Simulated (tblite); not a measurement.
Run record: tight-binding relaxation, `N#CCC[O]` [radical].

Computed with GFN2-xTB geometry optimisation, gas phase (tblite 0.8.0). Start geometry: from a force field or distance geometry. The input is one job of a driver script: a line of settings, then coordinates in Å.

Command:
```bash
OMP_NUM_THREADS=1 python probes_run.py task.json out
```

Input:
```
{"job": {"kind": "relax", "xc": "GFN2-xTB", "basis": "xTB"}, "charge": 0, "multiplicity": 2}
N      2.417500    -0.548400     0.929800
C      1.444600    -0.084300     0.446400
C      0.271400     0.534200    -0.154300
C     -0.975100    -0.390100    -0.120900
O     -1.975500     0.256600    -0.677100
H      0.502300     0.802200    -1.198300
H      0.054400     1.481500     0.367600
H     -1.080700    -0.693700     0.946700
H     -0.645300    -1.351900    -0.565000
```

Output:
```
step      E/eV     max force
  0    -416.26698    4.412
  1    -415.93797   14.117
  2    -416.44005    0.937
  3    -416.47751    0.718
  4    -416.51801    0.593
  5    -416.52665    0.361
  6    -416.53628    0.152
  7    -416.53798    0.130
  8    -416.54007    0.083
  9    -416.54057    0.086
... (6 lines left out)
 16    -416.54256    0.048
 17    -416.54269    0.041
 18    -416.54288    0.039
 19    -416.54310    0.044
 20    -416.54326    0.034
 21    -416.54334    0.022
 22    -416.54338    0.021
 23    -416.54343    0.020
 24    -416.54346    0.014
 25    -416.54347    0.006
```

«max force» is the largest atomic force in eV/Å.

**Question.** From which step on does the largest force stay under 0.1 eV/Å, and how much energy is left to gain from there?

**Answer.** From step 8 (0.083 eV/Å), 3.4 meV above the end.

Main results: energy lowered by 6.4 kcal/mol over 25 steps; largest atomic force 0.006 eV/Å at the end.

**Question.** Give the final coordinates.

**Answer.** 0.067 Å rms from the input after alignment:
```
atom  x, y, z in Å
N1     2.3512   -0.5833    0.9242
C2     1.4577   -0.0588    0.4412
C3     0.3140    0.5704   -0.1592
C4    -0.9291   -0.3492   -0.1187
O5    -2.0237    0.1251   -0.6379
H6     0.5416    0.8229   -1.1992
H7     0.0910    1.5019    0.3700
H8    -1.1128   -0.6834    0.9369
H9    -0.6762   -1.3395   -0.5825
```

On Arm Neoverse N1, one thread, no GPU, shared host with 64 logical CPUs at a one-minute load of 38, this took 0.12 s of wall time.
Labels such as C1 count atoms from 1, the log's own numbers from 0.
